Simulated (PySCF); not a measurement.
Isomers of C10H8.

All values: PBE0/pcSseg-1 (PySCF) at GFN2-xTB geometries, gas phase, one conformer each. Dipoles and anisotropies that the point group forbids are given as zero.

Task: Rank by the lowest Hirshfeld charge on any atom, highest value first.
A. `C=C1C=Cc2ccccc21`
B. `[CH:1]#[C:2][c:3]1[cH:4][cH:5][cH:6][cH:7][c:8]1[CH:9]=[CH2:10]` with C7–C8–C9–C10 15°
C. `C#Cc1ccc2c(c1C)C2`
D. `C#CC#CC1=CCC=CC1`
E. naphthalene, `c12ccccc2cccc1`

Result: E (-0.051 e), A (-0.074 e), D (-0.084 e), B (-0.104 e), C (-0.119 e).

Task: Rank by HOMO–LUMO gap, lowest first.
A. `c1ccc2ccccc2c1` (naphthalene)
B. `[CH:1]#[C:2][c:3]1[cH:4][cH:5][cH:6][c:7]([CH:8]=[CH2:9])[cH:10]1` with C6–C7–C8–C9 -169°
C. `c1c2C=CC(c2ccc1)=C`
D. `[CH:1]#[C:2][C@@:3]12[CH:4]=[CH:5][C@H:6]3[CH:7]=[CH:8][C@@H:9]1[C@@H:10]23` with C2–C3–C4–C5 -153°, C4–C5–C6–C7 -91°, C5–C6–C7–C8 92°, C7–C8–C9–C10 6°
E. `c1ccc2cccc-2cc1` (azulene)
F. `C#Cc1ccc2c(c1C)C2`

Result: E (3.65 eV), C (4.53 eV), A (5.19 eV), B (5.48 eV), F (5.63 eV), D (6.47 eV).

Task: Rank by dipole moment, highest first.
A. `C1C=CCC(=C1)C#CC#C`
B. `C=C1C=Cc2ccccc21`
C. `[CH:1]#[C:2][C@@:3]12[CH:4]=[CH:5][C@H:6]3[CH:7]=[CH:8][C@@H:9]1[C@@H:10]23` with C2–C3–C4–C5 -153°, C4–C5–C6–C7 -91°, C5–C6–C7–C8 92°, C7–C8–C9–C10 6°
D. azulene, `C1=CC=C2C=CC=C2C=C1`
E. naphthalene (`C1=CC=C2C=CC=CC2=C1`)

Result: A (1.42 D), D (1.11 D), C (0.91 D), B (0.52 D), E (0.00 D).

All values together:

```tsv
SMILES	μ (D)	HOMO (eV)	LUMO (eV)	lowest IAO charge (e)	highest IAO charge (e)	lowest Hirshfeld charge (e)	highest Hirshfeld charge (e)
C#Cc1cccc(C=C)c1	0.63	-6.74	-1.26	-0.307 (C)	+0.203 (H)	-0.110 (C)	+0.092 (H)
C#CC#CC1=CCC=CC1	1.42	-6.56	-1.33	-0.273 (C)	+0.209 (H)	-0.084 (C)	+0.097 (H)
c1ccc2ccccc2c1	0.00	-6.38	-1.19	-0.154 (C)	+0.154 (H)	-0.051 (C)	+0.051 (H)
C#CC1=C[C@@H]2C=C[C@@H]3[C@H]1[C@H]23	0.94	-6.31	-0.75	-0.247 (C)	+0.201 (H)	-0.118 (C)	+0.089 (H)
c1ccc2cccc-2cc1	1.11	-5.75	-2.11	-0.208 (C)	+0.157 (H)	-0.084 (C)	+0.056 (H)
C#Cc1ccccc1C=C	0.56	-6.64	-1.36	-0.304 (C)	+0.204 (H)	-0.104 (C)	+0.093 (H)
C=C1C=Cc2ccccc21	0.52	-6.37	-1.84	-0.284 (C)	+0.159 (H)	-0.074 (C)	+0.055 (H)
C#C[C@@]12C=C[C@H]3C=C[C@@H]1[C@H]32	0.91	-6.64	-0.18	-0.257 (C)	+0.200 (H)	-0.126 (C)	+0.088 (H)
C#Cc1ccc2c(c1C)C2	0.67	-6.57	-0.94	-0.430 (C)	+0.202 (H)	-0.119 (C)	+0.090 (H)
```

Conformers: `[CH:1]#[C:2][c:3]1[cH:4][cH:5][cH:6][c:7]([CH:8]=[CH2:9])[cH:10]1` with C6–C7–C8–C9 -169°; `[CH:1]#[C:2][C:3]1=[CH:4][C@@H:5]2[CH:6]=[CH:7][C@@H:8]3[C@H:9]1[C@H:10]23` with C3–C4–C5–C6 91°, C4–C5–C6–C7 -92°, C6–C7–C8–C9 57°, C7–C8–C9–C10 -93°; `[CH:1]#[C:2][c:3]1[cH:4][cH:5][cH:6][cH:7][c:8]1[CH:9]=[CH2:10]` with C7–C8–C9–C10 15°; `[CH:1]#[C:2][C@@:3]12[CH:4]=[CH:5][C@H:6]3[CH:7]=[CH:8][C@@H:9]1[C@@H:10]23` with C2–C3–C4–C5 -153°, C4–C5–C6–C7 -91°, C5–C6–C7–C8 92°, C7–C8–C9–C10 6°.

Time and hardware: 8 timed runs behind this (PBE0/pcSseg-1 NMR shielding; inputs of 18 atoms) took 18 s to 2.1 min of wall time each (median 50 s), on one thread of various AMD EPYC, Arm Neoverse and Intel Xeon processors (where recorded). Some hosts were shared with other jobs, which can slow a run.
